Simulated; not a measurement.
The input, for the program:

```yaml
crystal:
  periodic: [false, false, false]
  atoms:
    - {symbol: C, position_ang: [0.089692, -0.150428, 1.771581]}
    - {symbol: O, position_ang: [-0.075182, 0.052051, 0.510605]}
    - {symbol: Si, position_ang: [0.001438, 0.006484, -1.129525]}
    - {symbol: H, position_ang: [0.084547, 0.785602, 2.258048]}
basis:
  gaussian: {orbitals: aug-cc-pVTZ}
magnetization: {spin_polarized: false, initial_magnetization: 1}
correlation: {method: fci, electrons: all}
output: {forces: true}
```

```sh
$ dft run in.yaml --threads 1 --pin off --events-out ev --progress --plain --max-ram 2393MiB
```

One thing in this input was set wrong on purpose, beside settings that are merely unusual. What is the gravest fault, and what does the program do?

Too large for memory. How the run ends: out of memory.
```
1945 factors; integrals over basis functions are off by at most 2.1e-7 eV
mean field evaluation 1: about -10936.7525 eV, gradient 3.9e1 eV
mean field evaluation 2: about -10936.7568 eV, gradient 3.9e1 eV
mean field evaluation 4: about -10942.4893 eV, gradient 8.5e0 eV
mean field evaluation 8: about -10943.2829 eV, gradient 6.9e-1 eV
mean field evaluation 16: about -10943.0959 eV, gradient 2.2e0 eV
mean field evaluation 32: about -10943.2846 eV, gradient 4.4e-1 eV
mean field evaluation 64: about -10942.4843 eV, gradient 8.5e0 eV
mean field -10943.28533074 eV, -402.1583182794 hartree, gradient 5.1e-6 eV, S^2 0.750000; 6 other end points of the search recorded, 0 dependent functions left out
mean field evaluation 96: about -10943.5763 eV, gradient 4.1e-2 eV
mean field evaluation 128: about -10943.3472 eV, gradient 3.3e-2 eV
mean field evaluation 160: about -10942.0740 eV, gradient 4.0e0 eV
mean field evaluation 192: about -10941.4765 eV, gradient 4.6e0 eV
mean field evaluation 224: about -10943.4981 eV, gradient 4.0e-1 eV
mean field evaluation 256: about -10943.3466 eV, gradient 6.9e-2 eV
reference -10943.28533074 eV, -402.1583182794 hartree; 15, 14 occupied and 150, 151 virtual orbitals, 1945 factors
Error: with the densities for the forces the run needs 58.63 GiB of the host's memory, and 2.33 GiB are given
refused for memory
```

Cost: the run behind this (4 atoms in its input) lasted 78 s of wall time on one thread of Intel Xeon Platinum 8259CL. The machine was shared, so the time is rough. The program was a development build.
